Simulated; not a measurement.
**BH₃F (doublet): inputs that go wrong at distance B1–H4 along a hydrogen transfer = 1.194 Å**

1 input is run for BH₃F (doublet) as typed; the log has to tell whether the result can be used and what must change.

The runs use an electronic-structure code, Gaussian basis; the settings change from run to run.

14 further runs of the same task are left out: 9 for a known fault of the program, 4 that didn't finish, 1 set aside as unsound or not needed.

## 1. The system

The geometry derives from fragments relaxed apart (PBE0/def2-TZVP) and kept rigid, so it is no stationary point. A hydrogen atom is moved between rigid fragments.

5 atoms, charge 0, spin multiplicity 2.

Atoms are counted from 1 here; the program's logs count them from 0.

Bond lengths: B1–H2 1.193 Å, B1–H3 1.193 Å, B1–H4 1.193 Å. Angles: H2–B1–H3 120.0°, H2–B1–H4 120.0°, H3–B1–H4 120.0°.

## 2. Attempt 1

Contents of in.yaml:

```yaml
crystal:
  periodic: [false, false, false]
  atoms:
    - {symbol: B, position_ang: [-1.399136, 0.000000, 0.000000]}
    - {symbol: H, position_ang: [-1.995869, 1.033571, 0.000000]}
    - {symbol: H, position_ang: [-1.995869, -1.033571, 0.000000]}
    - {symbol: H, position_ang: [-0.205670, 0.000000, 0.000000]}
    - {symbol: F, position_ang: [1.018864, 0.000000, 0.000000]}
basis:
  gaussian: {orbitals: cc-pVDZ}
magnetization: {spin_polarized: false, initial_magnetization: 1}
correlation: {active_space: {window: {electrons: 3, orbitals: 3}, places: [1, 2]}}
```

Launch:

```console
dft run in.yaml --threads 1 --pin off --events-out ev --progress --plain --max-ram 2393MiB
```

Log:

```text
Error: invalid value for `correlation.active_space`: name one of window, places and ras
```

Run time: 0.03 s. Hardware: 1 thread of Arm Neoverse V2, shared host.

What is wrong: The run was refused. The active space is defined twice. Fix: keep one definition.

## 3. Summary

```
attempt                level    ended                              cause    time
      1  CASSCF(3,3)/cc-pVDZ  refused  the active space is defined twice  0.03 s
```

1 refused.
